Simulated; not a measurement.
Antifluorite Na₂Se was calculated with RPBE (PAW).

Run with plane-wave cutoff 520 eV, 8×8×8 k mesh, Fermi–Dirac smearing 0.01 eV, scalar-relativistic PAW data made under PBE.

The direct gap at Γ against volume; x = 100 ln(V/28.167 Å³). One gap is withheld.

```json
[
 {"V (Å³/atom)": "26.477", "x": "-6.19", "gap (eV)": "?"},
 {"V (Å³/atom)": "27.041", "x": "-4.08", "gap (eV)": "2.196"},
 {"V (Å³/atom)": "27.604", "x": "-2.02", "gap (eV)": "2.141"},
 {"V (Å³/atom)": "28.167", "x": "0.00", "gap (eV)": "2.088"},
 {"V (Å³/atom)": "28.731", "x": "1.98", "gap (eV)": "2.036"},
 {"V (Å³/atom)": "29.294", "x": "3.92", "gap (eV)": "1.987"},
 {"V (Å³/atom)": "29.857", "x": "5.83", "gap (eV)": "1.940"}
]
```

**Question.** Fit a straight line to the rows shown, give the volume deformation potential and predict the withheld gap.

**Answer.** Means of the 6 rows: x̄ = 0.938, ȳ = 2.0647 eV. Σ(x − x̄)(y − ȳ) = -1.7781 and Σ(x − x̄)² = 68.720, so the slope is -0.0259 eV per unit of x, and dE_g/d ln V = -2.6 eV. At x = -6.19: 2.0647 + (-0.0259) × (-6.19 − (0.938)) = 2.249 eV. The run gives 2.254 eV, 0.005 eV above the line.

Spin–orbit coupling is not included.

Note: the volume lies 7 % above that of the published cell.
